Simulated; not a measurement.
How the smallest direct gap on the k points sampled of rock-salt BaO moves with the method

No measured value is used here.

```tsv
level (code)	value (eV)	cell (Å³/atom)
revPBE	2.27	22.21
PBEsol-D3(BJ)	?	20.13
Hartree–Fock	10.66	21.25
G0W0@HSE06	4.29	21.25
```

Question: What belongs in the gaps?

Answer: 
- PBEsol-D3(BJ), value (eV): 1.73

Computed values are for a static lattice. Spin–orbit coupling is included only where a level's name says +SOC; with heavier elements it mostly lowers gaps and can invert bands.  G0W0@HSE06: GW on a hybrid start was not checked against another program. Values are at the level's own equilibrium cell; Hartree–Fock at the measured cell; G0W0@HSE06 at the measured cell. Cutoffs and k meshes differ between the levels. The program's density-functional and Hartree–Fock values are scalar-relativistic unless marked +SOC, with PAW data made under PBE.
